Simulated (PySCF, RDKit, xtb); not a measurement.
# Which structure has the formula AlBNH?

Given the formula AlBNH and nothing else, which arrangement of the atoms is the most stable in the gas at 298.15 K, and what are its properties?

Plan: many cheap relaxations first (GFN2-xTB), then density-functional screening, relaxation at PBE0-D4/def2-SVP, vibrations (at GFN2-xTB) and a final energy. The numbers are computed, not measured.

1 further run of the same task is left out (set aside as unsound or not needed).

### 1 Possible bonding patterns

A program enumerates the bonding patterns with one Lewis structure each (two rings at most, one unusual centre or charged pair), with their diastereomers. O–O, O–halogen and N–halogen bonds and N–N–N chains are not drawn. That gives 7 candidates.

| label | SMILES | spin |
| --- | --- | --- |
| c026 | [B]1=[N][AlH]1 | singlet |
| c201 | N=[B][Al] | singlet |
| c302 | N=[B][Al] | triplet |
| c419 | B=[N][Al] | singlet |
| c428 | N#[B-][AlH+] | singlet |
| c465 | B=[N][Al] | triplet |
| c519 | [bH-]1[n][Al+]1 | singlet |

Candidates are built by distance geometry, with a force field where one applies, in up to four conformers (letters a to d). 16 starts with atoms placed at random are added, to find patterns that the rules miss.

### 2 Cheap relaxation of all starts

All 25 starts are relaxed the same way. One of them, c201a (enumerated, embedded by distance geometry and UFF), in full:

The input, start.xyz:

```xyz
4
c201a
Al    -0.306875    -2.212715     1.820291
B     -0.868183    -1.429525     0.603949
N     -0.953914    -1.213190    -0.520604
H     -1.450120    -0.531739    -1.195759
```

On the command line:

```
xtb start.xyz --gfn 2 --opt
```

Log, shortened:

```text
* xtb version 6.7.1
[...]
          :  # basis functions                  19          :
[...]
          :  # electrons                        12          :
[...]
          :  Hamiltonian                  GFN2-xTB          :
[...]
          :  net charge                          0          :
          :  unpaired electrons                  0          :
[...]
   *** convergence criteria satisfied after 16 iterations ***
[...]
   *** GEOMETRY OPTIMIZATION CONVERGED AFTER 23 ITERATIONS ***
[...]
   *** convergence criteria satisfied after 3 iterations ***
[...]
         ::                     SUMMARY                     ::
         :::::::::::::::::::::::::::::::::::::::::::::::::::::
         :: total energy              -5.612872220307 Eh    ::
         :: gradient norm              0.000264766403 Eh/a0 ::
         :: HOMO-LUMO gap              1.785067740782 eV    ::
         ::.................................................::
         :: SCC energy                -5.701570277797 Eh    ::
         :: -> isotropic ES            0.027035849299 Eh    ::
         :: -> anisotropic ES          0.001144512929 Eh    ::
         :: -> anisotropic XC         -0.000406930667 Eh    ::
         :: -> dispersion             -0.001825614202 Eh    ::
         :: repulsion energy           0.088698057489 Eh    ::
         :: add. restraining           0.000000000000 Eh    ::
         :: total charge               0.000000000000 e     ::
         :::::::::::::::::::::::::::::::::::::::::::::::::::::
[...]
         6        2.0000           -0.2863999              -7.7933 (HOMO)
         7                         -0.2207999              -6.0083 (LUMO)
[...]
     #   Z          covCN         q      C6AA      α(0)
     1  13 Al       0.879     0.080   384.085    51.091
     2   5 B        1.720     0.141    40.175    13.357
     3   7 N        1.702    -0.355    29.951     8.091
     4   1 H        0.861     0.134     1.514     1.927
[...]
     #   Z sym  total        # sym  WBO       # sym  WBO       # sym  WBO
 ---------------------------------------------------------------------------
     1  13 Al   1.155 --     2 B    1.015     3 N    0.130
     2   5 B    3.377 --     3 N    2.351     1 Al   1.015
     3   7 N    3.441 --     2 B    2.351     4 H    0.961     1 Al   0.130
     4   1 H    0.982 --     3 N    0.961
 ---------------------------------------------------------------------------
[...]
molecular dipole:
                 x           y           z       tot (Debye)
 q only:        0.172      -0.257       0.504
   full:        0.037      -0.056       0.109       0.326
molecular quadrupole (traceless):
[...]
          | TOTAL ENERGY               -5.612872220307 Eh   |
          | GRADIENT NORM               0.000264766403 Eh/α |
          | HOMO-LUMO GAP               1.785067740782 eV   |
           -------------------------------------------------
[...]
```

### 3 Distinct minima at GFN2-xTB

22 of the 25 relaxations converged; the search merged 14 into others by its test of bonds and energy. 8 distinct structures remain:

| label | start | SMILES after | spin | energy (kcal/mol) |
| --- | --- | --- | --- | --- |
| c419a | drawn and random | B=[N][Al] | singlet | 0.0 |
| c203 | random | [B+]=[N+]=[AlH-2] | singlet | 50.2 |
| c522 | random and drawn | [B]1=[N][AlH]1 | singlet | 55.2 |
| c998 | random | [B]1[NH][Al]1 ‡ | singlet | 60.0 |
| c201a | drawn | N=[B][Al] | singlet | 60.8 |
| c428a | drawn | N#[B-][AlH+] | singlet | 71.1 |
| c302b | drawn | N=[B][Al] | triplet | 102.7 |
| c816 | random | [B][Al][NH] ‡ | singlet | 121.3 |

‡ marks the bonded skeleton alone, with all bonds drawn single: no Lewis structure was assigned that passes a check against the bond lengths.

GFN2-xTB has no spin polarisation, so it can't rank spin states and is rough for open shells.

### 4 Single points on the low minima

A choice of the minima (the low ones first, few conformers of a pattern, up to a cap) and the lowest that fell apart get a single point at r2SCAN-D4/def2-SVP on the tight-binding geometry, and one at HF/STO-3G for comparison. Some singlets are also tried as triplets at the same geometry (label ending in t). The first, c419a:

The input, geometry.xyz:

```xyz
4

Al    -0.361208    -1.606567     2.367680
B     -1.079294    -1.270433    -0.589306
N     -0.782028    -1.410688     0.635050
H     -1.348478    -1.143920    -1.693847
```

The input, job.py:

```python
from pyscf import gto, dft

mol = gto.M(
    atom='geometry.xyz',
    max_memory=3720,
    verbose=3,
    charge=0,
    basis='def2-svp',
)

mf = dft.RKS(mol, xc='r2scan')
mf = mf.density_fit(auxbasis='def2-universal-jkfit')
mf.grids.level = 3
mf.max_cycle = 100
mf.conv_tol = 1e-09
mf.disp = 'd4'
mf.kernel()
if not mf.converged:
    mf = mf.newton().run(mf.mo_coeff, mf.mo_occ)

energy = mf.e_tot
print('Final energy', energy)
```

On the command line:

```
OMP_NUM_THREADS=2 python job.py
```

Log:

```text
converged SCF energy = -322.435930439408
Final energy -322.43593043940814
```

It took 1.9 s on 2 threads of Intel Xeon 6975P-C (Granite Rapids), shared host; peak memory 0.25 GiB.

Relative energies in kcal/mol, each column from its lowest structure that stays in one piece:

| label | SMILES | spin | GFN2-xTB | HF/STO-3G | r2SCAN-D4/def2-SVP |
| --- | --- | --- | --- | --- | --- |
| c419a | B=[N][Al] | singlet | 0.0 | 0.0 | 0.0 |
| c998 | [B]1[NH][Al]1 ‡ | singlet | 60.0 | 75.3 | 49.3 |
| c522 | [B]1=[N][AlH]1 | singlet | 55.2 | 87.0 | 52.4 |
| c419at | B=[N][Al] | triplet | – | – | 55.8 |
| c998t | [B]1[NH][Al]1 ‡ | triplet | – | – | 73.7 |
| c203 | [B+]=[N+]=[AlH-2] | singlet | 50.2 | 128.4 | 75.8 |
| c522t | [B]1=[N][AlH]1 | triplet | – | – | 94.9 |

‡ marks the bonded skeleton alone, with all bonds drawn single: no Lewis structure was assigned that passes a check against the bond lengths.

### 5 Refinement at PBE0-D4/def2-SVP

3 candidates are relaxed at PBE0-D4/def2-SVP (chosen among the lowest in one piece). The first, c419a:

The input, input.py:

```python
# B=[N][Al]
from pyscf import gto, dft
from pyscf.geomopt.geometric_solver import kernel as optimise

mol = gto.M(
    atom=[
    ('Al', (-0.361208, -1.606567, 2.367680)),
    ('B', (-1.079294, -1.270433, -0.589306)),
    ('N', (-0.782028, -1.410688, 0.635050)),
    ('H', (-1.348478, -1.143920, -1.693847)),
],
    basis='def2-svp',
    verbose=3,
    max_memory=3720,
)

mf = dft.RKS(mol)
mf.xc = 'pbe0'
mf = mf.density_fit(auxbasis='def2-universal-jkfit')
mf.max_cycle = 100
mf.disp = 'd4'
mf.conv_tol = 1e-09
mf.grids.level = 3
converged, mol_eq = optimise(mf, maxsteps=120, convergence_set='GAU')
print('converged:', converged)
print(mol_eq.tostring())

mf.reset(mol_eq)
mol = mol_eq
mf.kernel()
if not mf.converged:
    mf = mf.newton().run(mf.mo_coeff, mf.mo_occ)
etot = mf.e_tot
print('E(%s) = %.9f' % ('PBE0', etot))
```

On the command line:

```
OMP_NUM_THREADS=2 python input.py
```

Log:

```text
#|     Arguments passed to driver run_optimizer():      |#
convergence_set           GAU
maxiter                   120
----------------------------------------------------------
Custom engine selected.
Bonds will be generated from interatomic distances less than 1.20 times sum of covalent radii
12 internal coordinates being used (instead of 12 Cartesians)
Internal coordinate system (atoms numbered from 1):
Distance 1-3
Distance 2-3
Distance 2-4
LinearAngleX 3-2-4
LinearAngleY 3-2-4
LinearAngleX 1-3-2
LinearAngleY 1-3-2
Translation-X 1-4
Translation-Y 1-4
Translation-Z 1-4
Rotation-A 1-4
Rotation-B 1-4
Rotation-C 1-4
> ===== Optimization Info: ====
> Job type: Energy minimization
> Maximum number of optimization cycles: 120
> Initial / maximum trust radius (Angstrom): 0.100 / 0.300
> Convergence Criteria:
> Will converge when all 5 criteria are reached:
>  |Delta-E| < 1.00e-06
>  RMS-Grad  < 3.00e-04
>  Max-Grad  < 4.50e-04
>  RMS-Disp  < 1.20e-03
>  Max-Disp  < 1.80e-03
> === End Optimization Info ===

Geometry optimization cycle 1
Cartesian coordinates (Angstrom)
 Atom        New coordinates             dX        dY        dZ
  Al  -0.361208  -1.606567   2.367680    0.000000  0.000000  0.000000
   B  -1.079294  -1.270433  -0.589306    0.000000  0.000000  0.000000
   N  -0.782028  -1.410688   0.635050    0.000000  0.000000  0.000000
   H  -1.348478  -1.143920  -1.693847    0.000000  0.000000  0.000000

WARN: Mole.unit (angstrom) is changed to Bohr

converged SCF energy = -322.301532933918
--------------- DFRKS_Scanner gradients ---------------
         x                y                z
0 Al    -0.0015717541     0.0007411800    -0.0064720333
1 B    -0.0067582151     0.0032190409    -0.0280051011
2 N     0.0029502439    -0.0014108862     0.0122223083
3 H     0.0053886252    -0.0025463286     0.0222418236
----------------------------------------------
cycle 1: E = -322.301532934  dE = -322.302  norm(grad) = 0.0396929
Step    0 : Gradient = 1.985e-02/2.899e-02 (rms/max) Energy = -322.3015329339
Hessian Eigenvalues: 5.00000e-02 5.00000e-02 5.00000e-02 ... 2.66169e-01 2.92603e-01 7.70222e-01

Geometry optimization cycle 2
Cartesian coordinates (Angstrom)
 Atom        New coordinates             dX        dY        dZ
  Al  -0.356924  -1.608669   2.385522    0.004284 -0.002102  0.017842
   B  -1.077433  -1.271462  -0.580305    0.001861 -0.001029  0.009001
   N  -0.781056  -1.411205   0.640088    0.000972 -0.000517  0.005038
   H  -1.355971  -1.140399  -1.725177   -0.007493  0.003521 -0.031330
converged SCF energy = -322.302509011993
--------------- DFRKS_Scanner gradients ---------------
         x                y                z
0 Al    -0.0003248225     0.0001599586    -0.0013395430
1 B     0.0002954923    -0.0001144576     0.0010948891
2 N     0.0001814192    -0.0001037827     0.0007618857
3 H    -0.0001432263     0.0000614285    -0.0005303430
----------------------------------------------
cycle 2: E = -322.302509012  dE = -0.000976078  norm(grad) = 0.00203823
Step    1 : Displace = 1.939e-02/3.252e-02 (rms/max) Trust = 1.000e-01 (=) Grad = 1.019e-03/1.388e-03 (rms/max) E (change) = -322.3025090120 (-9.761e-04) Quality = 0.963
Hessian Eigenvalues: 4.99997e-02 5.00000e-02 5.00000e-02 ... 2.53567e-01 3.07667e-01 7.73894e-01

Geometry optimization cycle 3
Cartesian coordinates (Angstrom)
 Atom        New coordinates             dX        dY        dZ
  Al  -0.356509  -1.608980   2.387663    0.000415 -0.000311  0.002141
   B  -1.077876  -1.271360  -0.581200   -0.000443  0.000102 -0.000895
   N  -0.781392  -1.411094   0.639569   -0.000336  0.000111 -0.000519
   H  -1.355982  -1.140434  -1.725351   -0.000011 -0.000035 -0.000174
converged SCF energy = -322.302514102063
--------------- DFRKS_Scanner gradients ---------------
         x                y                z
0 Al    -0.0000622025     0.0000371616    -0.0002604984
1 B     0.0000252905     0.0000053643     0.0000445051
2 N     0.0000808105    -0.0000534575     0.0003217418
3 H    -0.0000350872     0.0000140300    -0.0001189659
----------------------------------------------
cycle 3: E = -322.302514102  dE = -5.09007e-06  norm(grad) = 0.000451935
Step    2 : Displace = 1.239e-03/2.085e-03 (rms/max) Trust = 1.414e-01 (+) Grad = 2.260e-04/3.360e-04 (rms/max) E (change) = -322.3025141021 (-5.090e-06) Quality = 1.184
Hessian Eigenvalues: 4.99185e-02 5.00000e-02 5.00000e-02 ... 2.50362e-01 2.94629e-01 7.95889e-01

Geometry optimization cycle 4
Cartesian coordinates (Angstrom)
 Atom        New coordinates             dX        dY        dZ
  Al  -0.356533  -1.609121   2.388239   -0.000024 -0.000141  0.000576
   B  -1.078088  -1.271362  -0.581206   -0.000212 -0.000002 -0.000007
   N  -0.781634  -1.411031   0.639515   -0.000241  0.000063 -0.000055
   H  -1.355964  -1.140515  -1.725178    0.000018 -0.000081  0.000173
converged SCF energy = -322.302514315579
--------------- DFRKS_Scanner gradients ---------------
         x                y                z
0 Al     0.0000010525     0.0000071167    -0.0000019870
1 B     0.0000061476     0.0000093219     0.0000036742
2 N     0.0000032199    -0.0000138543    -0.0000127346
3 H    -0.0000016295     0.0000004605    -0.0000021789
----------------------------------------------
cycle 4: E = -322.302514316  dE = -2.13516e-07  norm(grad) = 2.37906e-05
Step    3 : Displace = 2.740e-04/4.247e-04 (rms/max) Trust = 2.000e-01 (+) Grad = 1.190e-05/1.909e-05 (rms/max) E (change) = -322.3025143156 (-2.135e-07) Quality = 1.017
Hessian Eigenvalues: 4.99185e-02 5.00000e-02 5.00000e-02 ... 2.50362e-01 2.94629e-01 7.95889e-01
Converged! =D

converged: True
Al         -0.35653275       -1.60912120        2.38823899
B          -1.07808788       -1.27136193       -0.58120643
N          -0.78163360       -1.41103110        0.63951481
H          -1.35596363       -1.14051524       -1.72517806
converged SCF energy = -322.302514315591
E(PBE0) = -322.302514316
```

Wall time 5.7 s (2 threads of Intel Xeon 6975P-C (Granite Rapids), shared host); peak memory 0.48 GiB.

Energy change by step (eV): 0.0000, -0.0266, -0.0267, -0.0267.

After the run. Bond lengths: Al1–N3 1.811 Å, B2–N3 1.264 Å, B2–H4 1.184 Å. Angles: Al1–N3–B2 179.9°, N3–B2–H4 180.0°.

### 6 Ranking at PBE0-D4/def2-SVP

| label | spin | r2SCAN-D4/def2-SVP (kcal/mol) | PBE0-D4/def2-SVP, relaxed (kcal/mol) | time | note |
| --- | --- | --- | --- | --- | --- |
| c419a | singlet | 0.0 | 0.0 | 5.7 s |  |
| c998 | singlet | 49.3 | 35.5 | 34 s | rearranged to N=[B][Al] |
| c522 | singlet | 52.4 | 55.7 | 11 s |  |

c419a: Bond lengths: Al1–N3 1.811 Å, B2–N3 1.264 Å, B2–H4 1.184 Å. Angles: Al1–N3–B2 179.9°, N3–B2–H4 180.0°.

c998: Bond lengths: Al1–B2 2.197 Å, B2–N3 1.253 Å, N3–H4 0.999 Å. Angles: Al1–B2–N3 180.0°, B2–N3–H4 179.7°.

c522: Bond lengths: Al1–B2 1.987 Å, Al1–N3 1.798 Å, B2–N3 1.302 Å, Al1–H4 1.573 Å. Angles: Al1–B2–N3 62.2°, B2–Al1–N3 39.9°, Al1–N3–B2 77.9°, B2–Al1–H4 169.5°, N3–Al1–H4 150.7°.

### 7 Are they minima? Harmonic frequencies

The lowest few go on as finalists. In this search the thermal terms come from GFN2-xTB at its own nearest minimum. The first, c419a:

The input, start.xyz:

```xyz
4
c419a
Al    -0.356533    -1.609121     2.388239
B     -1.078088    -1.271362    -0.581206
N     -0.781634    -1.411031     0.639515
H     -1.355964    -1.140515    -1.725178
```

On the command line:

```
xtb start.xyz --gfn 2 --ohess tight
```

Log, shortened:

```text
* xtb version 6.7.1
[...]
          :  # basis functions                  19          :
[...]
          :  # electrons                        12          :
[...]
          :  Hamiltonian                  GFN2-xTB          :
[...]
          :  net charge                          0          :
          :  unpaired electrons                  0          :
[...]
   *** convergence criteria satisfied after 15 iterations ***
[...]
   *** GEOMETRY OPTIMIZATION CONVERGED AFTER 5 ITERATIONS ***
[...]
   *** convergence criteria satisfied after 3 iterations ***
[...]
         ::                     SUMMARY                     ::
         :::::::::::::::::::::::::::::::::::::::::::::::::::::
         :: total energy              -5.709717575069 Eh    ::
         :: gradient norm              0.000109334929 Eh/a0 ::
         :: HOMO-LUMO gap              2.582862366215 eV    ::
         ::.................................................::
         :: SCC energy                -5.794212556983 Eh    ::
         :: -> isotropic ES            0.031120965294 Eh    ::
         :: -> anisotropic ES          0.006821968090 Eh    ::
         :: -> anisotropic XC          0.003005732869 Eh    ::
         :: -> dispersion             -0.002040210495 Eh    ::
         :: repulsion energy           0.084494981913 Eh    ::
         :: add. restraining           0.000000000000 Eh    ::
         :: total charge              -0.000000000000 e     ::
         :::::::::::::::::::::::::::::::::::::::::::::::::::::
[...]
         6        2.0000           -0.3011396              -8.1944 (HOMO)
         7                         -0.2062212              -5.6116 (LUMO)
[...]
     #   Z          covCN         q      C6AA      α(0)
     1  13 Al       0.796     0.173   378.991    50.761
     2   5 B        1.799     0.275    35.875    12.619
     3   7 N        1.624    -0.369    30.104     8.082
     4   1 H        0.946    -0.079     4.877     3.452
[...]
molecular dipole:
                 x           y           z       tot (Debye)
 q only:        0.068      -0.031       0.278
   full:       -0.031       0.015      -0.129       0.339
molecular quadrupole (traceless):
[...]
          | TOTAL ENERGY               -5.709717575068 Eh   |
          | TOTAL ENTHALPY             -5.688865016689 Eh   |
          | TOTAL FREE ENERGY          -5.717436569903 Eh   |
          | GRADIENT NORM               0.000109209741 Eh/α |
[...]
```

### 8 Zero-point energy and free-energy terms

As xtb prints them, at 298.15 K, with its own treatment of low modes:

| label | SMILES | spin | lowest mode (cm⁻¹) | zero-point (kcal/mol) | G − E (kcal/mol) |
| --- | --- | --- | --- | --- | --- |
| c419a | B=[N][Al] | singlet | 156 | 9.9 | -4.8 |
| c998 | N=[B][Al] | singlet | 30 | 10.2 | -5.5 |
| c522 | [B]1=[N][AlH]1 | singlet | 299 | 7.2 | -8.5 |

### 9 Energies at the top level

Single points at CCSD(T)/def2-TZVPP on the refined geometries decide the order.

c419a, CCSD(T)/def2-TZVPP:

The input, input.py:

```python
from pyscf import gto, scf, cc

mol = gto.Mole()
mol.atom = '''
Al      -0.356533      -1.609121       2.388239
B       -1.078088      -1.271362      -0.581206
N       -0.781634      -1.411031       0.639515
H       -1.355964      -1.140515      -1.725178
'''
mol.charge = 0
mol.max_memory = 3720
mol.verbose = 3
mol.basis = 'def2-tzvpp'
mol.build()

mf = scf.RHF(mol)
mf.max_cycle = 100
mf.conv_tol = 1e-09
mf.kernel()
if not mf.converged:
    mf = mf.newton().run(mf.mo_coeff, mf.mo_occ)

mycc = cc.CCSD(mf, frozen=7)
mycc.kernel()
e_t = mycc.ccsd_t()
etot = mycc.e_tot + e_t
print('Final energy', etot)
```

On the command line:

```
OMP_NUM_THREADS=2 python input.py
```

Log:

```text
converged SCF energy = -321.706797501134
E(CCSD) = -322.0656290962121  E_corr = -0.3588315950783107
CCSD(T) correction = -0.0178957666509496
Final energy -322.0835248628631
```

Run time: 13 s. Hardware: 2 threads of Intel Xeon 6975P-C (Granite Rapids), shared host; peak memory 0.96 GiB.

### 10 c998 at CCSD(T)/def2-TZVPP

The input, geometry.xyz:

```xyz
4
AlBHN
Al     1.017140     1.441870    -1.153263
B     -0.259645     0.618598     0.434431
N     -0.988223     0.149905     1.339598
H     -1.564690    -0.225866     2.064246
```

The input, job.py:

```python
# N=[B][Al]
from pyscf import gto, cc

system = gto.Mole()
system.atom = 'geometry.xyz'
system.verbose = 3
system.basis = 'def2-tzvpp'
system.max_memory = 3720
system.charge = 0
system.build()

mf = system.RHF()
mf.max_cycle = 100
mf.conv_tol = 1e-09
mf.kernel()
if not mf.converged:
    mf = mf.newton().run(mf.mo_coeff, mf.mo_occ)

mycc = cc.CCSD(mf, frozen=7)
mycc.kernel()
e_t = mycc.ccsd_t()
e_tot = mycc.e_tot + e_t
print(f'total energy: {e_tot:.8f} hartree')
```

On the command line:

```
OMP_NUM_THREADS=2 python job.py
```

Log:

```text
converged SCF energy = -321.642238869174
E(CCSD) = -322.0084327077927  E_corr = -0.366193838618591
CCSD(T) correction = -0.0182335154396825
total energy: -322.02666622 hartree
```

Wall time 14 s (2 threads of Intel Xeon 6975P-C (Granite Rapids), shared host); peak memory 0.98 GiB.

### 11 Free energies and the winner

Energies in kcal/mol from c419a; G adds the thermal terms to the CCSD(T)/def2-TZVPP energy.

| label | SMILES | spin | PBE0-D4/def2-SVP | HF/def2-TZVPP | MP2/def2-TZVPP | CCSD(T)/def2-TZVPP | G | share at equilibrium | T1 |
| --- | --- | --- | --- | --- | --- | --- | --- | --- | --- |
| c419a | B=[N][Al] | singlet | 0.0 | 0.0 | 0.0 | 0.0 | 0.0 | 100.0 % | 0.017 |
| c998 | N=[B][Al] | singlet | 35.5 | 40.5 | 38.2 | 35.7 | 35.0 | < 0.1 % | 0.019 |
| c522 | [B]1=[N][AlH]1 | singlet | 55.7 | 64.2 | 51.9 | 53.1 | 49.4 | < 0.1 % | 0.021 |

Lowest found: c419a, `B=[N][Al]`, a singlet. Bond lengths: Al1–N3 1.811 Å, B2–N3 1.264 Å, B2–H4 1.184 Å. Angles: Al1–N3–B2 179.9°, N3–B2–H4 180.0°.

```xyz
4

Al   -0.3565   -1.6091    2.3882
B    -1.0781   -1.2714   -0.5812
N    -0.7816   -1.4110    0.6395
H    -1.3560   -1.1405   -1.7252
```

(Part 1 of 2 ends here.)
